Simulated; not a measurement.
Diatomic P2, closed-shell singlet (the spin of the measured ground state).

D_e counts from the fitted minimum to each atom's lowest state at the same level, without counterpoise. The singlet is restricted.

Cores are frozen in the correlated methods. CBS: X⁻³ extrapolation of the correlation energy, Hartree–Fock from the larger set.

The values were computed with an electronic-structure code. Each number belongs to the level named beside it.

PBE/def2-TZVPP gives 5.275 eV for the bond energy D_e.

Problem. Where do these levels fall relative to PBE: r2SCAN/def2-TZVPP, B3LYP/def2-TZVPP, wB97M-V/def2-TZVPP, B2PLYP/def2-TZVPP, CCSD(T)/CBS(aug-cc-pV(T+d)Z, aug-cc-pV(Q+d)Z).

Solution. r2SCAN/def2-TZVPP -0.391; B3LYP/def2-TZVPP -0.257; wB97M-V/def2-TZVPP -0.090; B2PLYP/def2-TZVPP -0.286; CCSD(T)/CBS(aug-cc-pV(T+d)Z, aug-cc-pV(Q+d)Z) -0.241 eV. 0 of 5 lie above PBE; the widest gap is to r2SCAN/def2-TZVPP. Against measured D0 [from 0 K enthalpies of formation in NIST CCCBDB] plus the zero-point energy at CCSD(T)/CBS(aug-cc-pV(T+d)Z, aug-cc-pV(Q+d)Z); spin–orbit terms not removed, 5.082 eV, PBE is off by 0.194 eV.

Doubts at one or more of the structures used: a restricted determinant that unrestricted orbitals would lower (CCSD(T)/CBS(aug-cc-pV(T+d)Z, aug-cc-pV(Q+d)Z)).
